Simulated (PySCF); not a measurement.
**C3H5N (isocyanoethane): levels of theory compared**

Wanted: a comparison of 6 runs (HF/STO-3G, B3LYP/6-31G*, B3LYP/cc-pVDZ, TPSS/cc-pVDZ, r2SCAN/cc-pVDZ, revPBE/cc-pVDZ) of C3H5N (isocyanoethane). The job is set up through a Python script.

Program for the calculation: PySCF 2.14.0.

1 further run of the same task is left out (set aside as unsound or not needed).

**1. The system as given**

The species is C3H5N (9 atoms), meant as a singlet with charge 0. SMILES: `[C-]#[N+]CC`. The shape is that of a PBE0-D4/def2-TZVP optimisation.

Bond lengths: C1–N2 1.165 Å, N2–C3 1.417 Å, C3–C4 1.518 Å, C3–H5 1.093 Å, C3–H6 1.093 Å, C4–H7 1.091 Å, C4–H8 1.091 Å, C4–H9 1.091 Å. Some angles: C1–N2–C3 178.6°, N2–C3–C4 111.8°, N2–C3–H5 108.0°, N2–C3–H6 108.0°, C4–C3–H5 110.8°, C4–C3–H6 110.8°, C3–C4–H7 110.8°, C3–C4–H8 110.8°, C3–C4–H9 109.7°, H5–C3–H6 107.3°.

**2. The energy at HF/STO-3G (run 1)**

mol.xyz

```xyz
9
C3H5N
C      1.232650     0.046730    -2.266050
N      0.858980     0.253530    -1.182610
C      0.382160     0.480090     0.131970
C     -0.724640    -0.489270     0.504440
H      1.227830     0.386240     0.818170
H      0.029280     1.513070     0.189220
H     -0.368360    -1.519080     0.457970
H     -1.572560    -0.386940    -0.173920
H     -1.065320    -0.284360     1.520790
```

calc.py

```python
from pyscf import gto

mol = gto.Mole()
mol.atom = 'mol.xyz'
mol.verbose = 4
mol.max_memory = 1860
mol.basis = 'sto-3g'
mol.build()

mf = mol.RHF()
mf.conv_tol = 1e-10
mf.kernel()
if not mf.converged:
    mf = mf.newton().run(mf.mo_coeff, mf.mo_occ)

energy = mf.e_tot
print('E = %.10f Eh' % energy)
```

Run with:

```bash
OMP_NUM_THREADS=1 python calc.py
```

The log of the run:

```text
PySCF version 2.14.0

[... 63 lines left out ...]
converged SCF energy = -168.814543000626
E = -168.8145430006 Eh
```

Wall time 0.91 s (1 thread of Arm Neoverse V1, shared host); peak memory 0.12 GiB.

**3. The energy at B3LYP/6-31G(d) (spherical functions) (run 2)**

mol.xyz is that of step 2.

job.py

```python
# isocyanoethane
from pyscf import gto, dft

molecule = gto.Mole()
molecule.atom = 'mol.xyz'
molecule.max_memory = 1860
molecule.verbose = 3
molecule.spin = 0
molecule.basis = '6-31g*'
molecule.build()

mf = dft.RKS(molecule, xc='b3lyp')
mf.conv_tol = 1e-10
mf.grids.level = 5
mf.kernel()
if not mf.converged:
    mf = mf.newton().run(mf.mo_coeff, mf.mo_occ)

etot = mf.e_tot
print(f'total energy: {etot:.8f} hartree')
```

Run with:

```bash
OMP_NUM_THREADS=1 python job.py
```

The log of the run:

```text
converged SCF energy = -172.02875559149
total energy: -172.02875559 hartree
```

Wall time 13 s (1 thread of Arm Neoverse V1, shared host); peak memory 0.34 GiB.

Runs 3 to 5 aren't shown in full; the table further down has their settings and results.

**4. The energy at revPBE/cc-pVDZ (run 6)**

input.py

```python
from pyscf import gto, dft

mol = gto.M(
    atom='''
C    1.232650   0.046730  -2.266050
N    0.858980   0.253530  -1.182610
C    0.382160   0.480090   0.131970
C   -0.724640  -0.489270   0.504440
H    1.227830   0.386240   0.818170
H    0.029280   1.513070   0.189220
H   -0.368360  -1.519080   0.457970
H   -1.572560  -0.386940  -0.173920
H   -1.065320  -0.284360   1.520790
''',
    spin=0,
    verbose=3,
    max_memory=1860,
    basis='cc-pvdz',
)

ks = dft.RKS(mol)
ks.xc = 'revpbe'
ks.conv_tol = 1e-10
ks.grids.level = 5
ks.kernel()
if not ks.converged:
    ks = ks.newton().run(ks.mo_coeff, ks.mo_occ)

e_tot = ks.e_tot
print(f'total energy: {e_tot:.8f} hartree')
```

Run with:

```bash
OMP_NUM_THREADS=1 python input.py
```

The log of the run:

```text
converged SCF energy = -171.989081928114
total energy: -171.98908193 hartree
```

Wall time 18 s (1 thread of Arm Neoverse V1, shared host); peak memory 0.4 GiB.

**5. All runs side by side**

| run | level | integration grid | energy (Eh) | dipole moment (D) | HOMO energy (eV) | LUMO energy (eV) | wall time |
| --- | --- | --- | --- | --- | --- | --- | --- |
| 1 | HF/STO-3G | – | -168.814543 | 3.00 | -10.29 | 10.15 | 0.91 s |
| 2 | B3LYP/6-31G* (spherical functions) | 5 | -172.028756 | 3.73 | -7.88 | 1.10 | 13 s |
| 3 | B3LYP/cc-pVDZ | 5 | -172.040322 | 3.87 | -8.02 | 0.76 | 17 s |
| 4 | TPSS/cc-pVDZ | 5 | -172.070792 | 3.96 | -6.88 | 0.15 | 35 s |
| 5 | r2SCAN/cc-pVDZ | 5 | -171.932683 | 3.98 | -7.11 | 0.24 | 34 s |
| 6 | revPBE/cc-pVDZ | 5 | -171.989082 | 3.94 | -6.60 | 0.03 | 18 s |

**6. Results**

| quantity | value |
| --- | --- |
| run 6: total energy | -171.98908 Eh |
| run 6: dipole moment | 3.94 D |
| run 6: HOMO energy | -6.60 eV |
| run 6: LUMO energy | 0.03 eV |
| run 6: HOMO–LUMO gap | 6.64 eV |

**Reading.** The dipole moment (its size) runs from 3.00 D (HF/STO-3G) to 3.98 D (r2SCAN/cc-pVDZ). The two ends differ in method and basis. The HOMO–LUMO gap runs from 6.64 eV (revPBE/cc-pVDZ) to 20.44 eV (HF/STO-3G). Totals of different functionals can't be ranked against each other. In run 1 the basis is minimal, so the values are rough. All runs together took 2 min, the longest 35 s.
